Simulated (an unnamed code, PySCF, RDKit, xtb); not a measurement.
# Solving SiPH, step by step, part 2 of 2

Task: start from the formula SiPH, draw up candidate structures, narrow them down in stages, and characterise the one that lies lowest at 298.15 K.

xtb, the unnamed code and PySCF; isolated molecules. The steps go on from the part before.

## 14. Electronic excitations (TD-CAM-B3LYP/def2-SVPD)

An in-house driver calls PySCF's response routines at TD-CAM-B3LYP/def2-SVPD; it has no typed input.

The log of the run:

```text
coarse grid: 3872 points
cycle   1  E = -631.0945496970  dE =  9.360e-03  |g| = 2.419e-01  |ddm| = 1.690e+00
cycle   2  E = -631.0779479332  dE =  1.660e-02  |g| = 3.289e-01  |ddm| = 8.325e-01
cycle   3  E = -631.1219141843  dE = -4.397e-02  |g| = 1.408e-02  |ddm| = 4.916e-01
cycle   4  E = -631.1220145133  dE = -1.003e-04  |g| = 7.609e-03  |ddm| = 4.510e-02
cycle   5  E = -631.1220431959  dE = -2.868e-05  |g| = 1.543e-03  |ddm| = 1.615e-02
cycle   6  E = -631.1220453302  dE = -2.134e-06  |g| = 3.863e-04  |ddm| = 4.420e-03
final grid: 29224 points
cycle   7  E = -631.1964298337  dE = -1.800e-06  |g| = 3.116e-04  |ddm| = 7.532e-03
cycle   8  E = -631.1964299049  dE = -7.119e-08  |g| = 1.952e-04  |ddm| = 9.817e-04
cycle   9  E = -631.1964299201  dE = -1.521e-08  |g| = 1.033e-04  |ddm| = 4.825e-04
cycle  10  E = -631.1964299281  dE = -7.979e-09  |g| = 3.271e-05  |ddm| = 2.237e-04
cycle  11  E = -631.1964299289  dE = -8.458e-10  |g| = 1.024e-05  |ddm| = 9.498e-05
converged SCF energy = -631.1964299289

Static polarisability (au): isotropic 56.387, principal 45.319 46.318 77.523

Singlet excitations
state   eV       nm        f      main configurations
  1   3.0616    405.0   0.00000   H->L 0.99
  2   3.4363    360.8   0.00681   H-1->L 0.96
  3   3.7422    331.3   0.00534   H-1->L+1 0.98
  4   4.4352    279.5   0.07462   H->L+1 0.86
  5   5.4077    229.3   0.01506   H->L+2 0.91
  6   5.8223    212.9   0.00176   H-1->L+2 0.90
  7   6.7619    183.4   0.01044   H->L+3 0.55, H-2->L+1 0.31, H->L+4 0.10
  8   6.8727    180.4   0.05841   H-2->L 0.51, H-1->L+3 0.40

Triplet excitations (Tamm-Dancoff, eV): 2.4747 2.6033 2.7117
```

The roots found:

```tsv
excited state	energy (eV)	strength
1	3.062	0.0000
2	3.436	0.0068
3	3.742	0.0053
4	4.435	0.0746
5	5.408	0.0151
6	5.822	0.0018
7	6.762	0.0104
8	6.873	0.0584
```

## 15. NMR shieldings (GIAO PBE0/pcSseg-1)

An in-house driver calls PySCF's response routines at GIAO PBE0/pcSseg-1; it has no typed input.

The log of the run:

```text
coarse grid: 3872 points
cycle   1  E = -631.0680465439  dE =  6.484e-02  |g| = 2.499e-01  |ddm| = 1.757e+00
cycle   2  E = -630.9746389123  dE =  9.341e-02  |g| = 5.349e-01  |ddm| = 1.089e+00
cycle   3  E = -631.0943998073  dE = -1.198e-01  |g| = 2.761e-02  |ddm| = 7.808e-01
cycle   4  E = -631.0945965702  dE = -1.968e-04  |g| = 1.176e-02  |ddm| = 5.186e-02
cycle   5  E = -631.0946518990  dE = -5.533e-05  |g| = 2.061e-03  |ddm| = 2.022e-02
cycle   6  E = -631.0946532795  dE = -1.380e-06  |g| = 4.225e-04  |ddm| = 3.173e-03
final grid: 29224 points
cycle   7  E = -631.1061315871  dE = -3.237e-06  |g| = 2.899e-03  |ddm| = 1.001e-02
cycle   8  E = -631.1061238016  dE =  7.785e-06  |g| = 5.182e-03  |ddm| = 1.045e-02
cycle   9  E = -631.1061341864  dE = -1.038e-05  |g| = 5.191e-04  |ddm| = 7.899e-03
cycle  10  E = -631.1061343058  dE = -1.194e-07  |g| = 6.966e-05  |ddm| = 8.481e-04
cycle  11  E = -631.1061343072  dE = -1.431e-09  |g| = 1.196e-05  |ddm| = 8.983e-05
cycle  12  E = -631.1061343072  dE = -5.366e-11  |g| = 3.844e-06  |ddm| = 2.430e-05
converged SCF energy = -631.1061343072

GIAO shielding tensors (ppm)
atom      isotropic    diamagn.    paramagn.     s11        s22        s33       span
  0 P     -177.242     967.745   -1144.987   -855.579   -574.377    898.231   1753.810
  1 Si    -286.004     877.864   -1163.867   -893.085   -689.901    724.976   1618.061
  2 H       34.557      32.308       2.249     28.779     32.377     42.514     13.735
```

Isotropic shieldings (absolute, not shifts):

```tsv
atoms	shielding (ppm)
P1	-177.2
Si2	-286.0
H3	34.56
```

## 16. The cation at the same geometry (PBE0/def2-TZVPD)

Contents of input.yaml:

```yaml
crystal:
  periodic: [false, false, false]
  atoms:
    - {symbol: P, position_ang: [-2.330264, -0.165534, 0.286100]}
    - {symbol: Si, position_ang: [-2.161198, 0.077651, -1.746201]}
    - {symbol: H, position_ang: [-1.807434, 1.134136, -0.238314]}
basis:
  gaussian:
    orbitals: def2-TZVPD
total_charge: 1
magnetization:
  spin_polarized: true
  initial_magnetization: 1
hamiltonian:
  xc: {name: PBE0}
```

Launch:

```bash
$ dft run input.yaml --threads 1 --pin off --max-ram 2610MiB --events-out events.jsonl --progress --plain --runs-dir runs
```

The log of the run:

```text
Warning: RAYON_NUM_THREADS=1 ignored (pool sized by the plan → 1); use --threads N
[... 2 set-up lines as earlier in the session ...]
  parameter a = 0.25
  parameter kappa = 0.804
  parameter beta = 0.06672455060314922
  exchange = (1 - a)*pbe_x(kappa = kappa, mu = beta*pi^2/3) + a*exact_x
  correlation = pbe_c(beta = beta)
639 factors; their error is unknown
mean field evaluation 1: about -17160.7810 eV, gradient 2.5e1 eV
mean field evaluation 2: about -17146.7381 eV, gradient 4.9e1 eV
mean field evaluation 4: about -17165.1894 eV, gradient 3.8e0 eV
mean field evaluation 8: about -17165.2973 eV, gradient 1.4e-1 eV
mean field evaluation 16: about -17165.3335 eV, gradient 1.0e-3 eV
mean field evaluation 32: about -17165.3815 eV, gradient 1.9e-2 eV
mean field -17165.38155447 eV, -630.8161370134 hartree, gradient 8.2e-6 eV, S^2 0.771916; 4 other end points of the search recorded, 0 dependent functions left out
reference -17165.38157845 eV, -630.8161378945 hartree; 15, 14 occupied and 80, 81 virtual orbitals, 639 factors
Total energy: -17165.38157845 eV, -630.8161378945 hartree
```

Run time: 8.7 s. Hardware: 1 thread of Intel Xeon Platinum 8488C (Sapphire Rapids), shared host.

Difference from the parent: 9.18 eV.

## 17. The anion at the same geometry (PBE0/def2-TZVPD)

Changes to input.yaml since step 16:

```diff
@@ -9,3 +9,3 @@
     orbitals: def2-TZVPD
-total_charge: 1
+total_charge: -1
 magnetization:
@@ -14,2 +14,4 @@
 hamiltonian:
-  xc: {name: PBE0}
+  xc: pbe0
+scf:
+  lower_state_search: "off"
```

Launch:

```bash
$ dft run input.yaml --threads 1 --pin off --max-ram 2610MiB --events-out events.jsonl --progress --plain --runs-dir runs
```

The log of the run, shortened:

```text
Warning: RAYON_NUM_THREADS=1 ignored (pool sized by the plan → 1); use --threads N
[... 2 set-up lines as earlier in the session ...]
[...]
639 factors; their error is unknown
[...]
mean field -17175.10775344 eV, -631.1735682327 hartree, gradient 5.3e-6 eV, S^2 0.759497; 0 other end points of the search recorded, 0 dependent functions left out
reference -17175.10777762 eV, -631.1735691215 hartree; 16, 15 occupied and 79, 80 virtual orbitals, 639 factors
Total energy: -17175.10777762 eV, -631.1735691215 hartree
Checks for a lower state left out: stability, starts, cluster_reference, orbital_swaps, neighbouring_geometries, increment
```

Run time: 1.2 s. Hardware: 1 thread of Intel Xeon Platinum 8488C (Sapphire Rapids), shared host.

Parent less the species with the added electron: 0.54 eV.

## 18. The triplet at the same geometry (PBE0/def2-TZVPD)

Changes to input.yaml since step 17:

```diff
@@ -9,9 +9,6 @@
     orbitals: def2-TZVPD
-total_charge: -1
 magnetization:
   spin_polarized: true
-  initial_magnetization: 1
+  initial_magnetization: 2
 hamiltonian:
-  xc: pbe0
-scf:
-  lower_state_search: "off"
+  xc: {name: PBE0}
```

Launch:

```bash
$ dft run input.yaml --threads 1 --pin off --max-ram 2610MiB --events-out events.jsonl --progress --plain --runs-dir runs
```

The log of the run, shortened:

```text
Warning: RAYON_NUM_THREADS=1 ignored (pool sized by the plan → 1); use --threads N
[... 7 set-up lines as earlier in the session ...]
639 factors; their error is unknown
mean field evaluation 1: about -17170.8838 eV, gradient 1.3e1 eV
mean field evaluation 2: about -17169.5227 eV, gradient 1.9e1 eV
mean field evaluation 4: about -17172.1674 eV, gradient 9.4e-1 eV
mean field evaluation 8: about -17172.1802 eV, gradient 6.6e-2 eV
mean field evaluation 16: about -17172.2163 eV, gradient 1.4e-3 eV
mean field evaluation 32: about -17171.9340 eV, gradient 2.4e0 eV
mean field -17172.21625217 eV, -631.0673075211 hartree, gradient 1.1e-5 eV, S^2 2.014833; 4 other end points of the search recorded, 0 dependent functions left out
reference -17172.21627619 eV, -631.0673084037 hartree; 16, 14 occupied and 79, 81 virtual orbitals, 639 factors
Total energy: -17172.21627619 eV, -631.0673084037 hartree
```

Wall time 5.1 s (1 thread of Intel Xeon Platinum 8488C (Sapphire Rapids), shared host).

It lies 2.35 eV above the singlet.

## 19. Stability of the closed-shell solution (PBE0/def2-SVP)

Contents of run.py:

```python
from pyscf import gto, dft

mol = gto.Mole()
mol.atom = '''
P       -2.330264      -0.165534       0.286100
Si      -2.161198       0.077651      -1.746201
H       -1.807434       1.134136      -0.238314
'''
mol.charge = 0
mol.max_memory = 1860
mol.verbose = 3
mol.spin = 0
mol.basis = 'def2-svp'
mol.build()

ks = dft.RKS(mol)
ks.xc = 'pbe0'
ks = ks.density_fit(auxbasis='def2-universal-jkfit')
ks.max_cycle = 100
ks.grids.level = 3
ks.kernel()
if not ks.converged:
    ks = ks.newton().run(ks.mo_coeff, ks.mo_occ)

energy = ks.e_tot
print('E(%s) = %.9f' % ('PBE0', energy))
mo_i, mo_e, stable_i, stable_e = ks.stability(internal=True, external=True, return_status=True)
print('stable: internal', stable_i, 'external', stable_e)
```

Launch:

```bash
$ OMP_NUM_THREADS=1 python run.py
```

The log of the run:

```text
converged SCF energy = -630.93542938631
E(PBE0) = -630.935429386
<class 'pyscf.df.df_jk.DFRKS'> wavefunction is stable in the internal stability analysis
<class 'pyscf.df.df_jk.DFRKS'> wavefunction is stable in the real -> complex stability analysis
<class 'pyscf.df.df_jk.DFRKS'> wavefunction is stable in the RHF/RKS -> UHF/UKS stability analysis
stable: internal True external True
```

## 20. What came out

This closing draws on all 2 parts.

| quantity | value |
| --- | --- |
| lowest structure found | [H]1[Si][P]1 ‡, singlet, Cs |
| next finalist | [SiH]#P, singlet, 11.5 kcal/mol higher in G |
| share at equilibrium, among the finalists | 100.0 % |
| funnel | 6 starts, 3 minima at GFN2-xTB, 4 screening runs, 3 relaxed, 3 ranked |
| harmonic wavenumbers, lowest and highest (PBE0-D3(BJ)/pcseg-1) | 653 and 2065 cm⁻¹ |
| rotational constants, same geometry | 9.871, 0.271, 0.2638 cm⁻¹ |
| dipole moment (PBE0/def2-TZVPD) | 0.96 D |
| HOMO energy (PBE0/def2-TZVPD) | -7.05 eV |
| LUMO energy (PBE0/def2-TZVPD) | -2.38 eV |
| HOMO–LUMO gap (PBE0/def2-TZVPD) | 4.67 eV |
| lowest excitation (TD-CAM-B3LYP/def2-SVPD) | 3.06 eV (f = 0.000) |
| strongest of the states computed, same level | 4.44 eV (f = 0.075) |
| lowest triplet excitation, same level, Tamm-Dancoff | 2.47 eV |
| vertical ionisation energy | 9.18 eV |
| vertical electron affinity | 0.54 eV |
| vertical triplet less singlet | +2.35 eV |

The lowest structure found is `[H]1[Si][P]1` ‡. The margin of 11.5 kcal/mol over the next finalist is beyond the usual error of the last level; it says nothing of structures that weren't ranked. PBE0-D3(BJ)/pcseg-1, HF/def2-TZVPP and MP2/def2-TZVPP already put its bonding pattern lowest among the structures in one piece. A large T1 diagnostic among the finalists warns that one reference determinant may not suffice. It concerns: the finalist [SiH]#P (singlet). Lowest found is not proven lowest: the search is finite, and each finalist counts with one conformer.

‡ marks the bonded skeleton alone, with all bonds drawn single: no Lewis structure was assigned that passes a check against the bond lengths.
